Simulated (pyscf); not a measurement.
Optimised with ωB97X-D3(BJ)/def2-SVP in PySCF.

Estimate the classical barrier height and the reaction energy of `[GeH3][SnH3]` + `[FH]` → `[F][SnH3]` + `[GeH4]` at ωB97M-D3(BJ)/def2-TZVP. The step runs on the singlet surface, breaks Ge–Sn, F–H and forms F–Sn, Ge–H; take the separated reactants as zero.

ΔE‡ = 145.2 kJ/mol, ΔE = -18.0 kJ/mol. Zero-point energy shifts the barrier by -5.0 kJ/mol. It is a four-centre exchange, with an imaginary mode of 1008i cm⁻¹. The same reactants have a lower exit, to F–SnH₂–GeH₃ + H₂ (barrier +110.4 kJ/mol at ωB97M-D3(BJ)/def2-TZVP, against +145.2 kJ/mol here). This is the saddle that the search found; another between the same sides may lie lower. Elements up to Kr have no core potential and no relativistic terms here. Elements past Kr carry the def2 core potentials, without spin-orbit coupling.
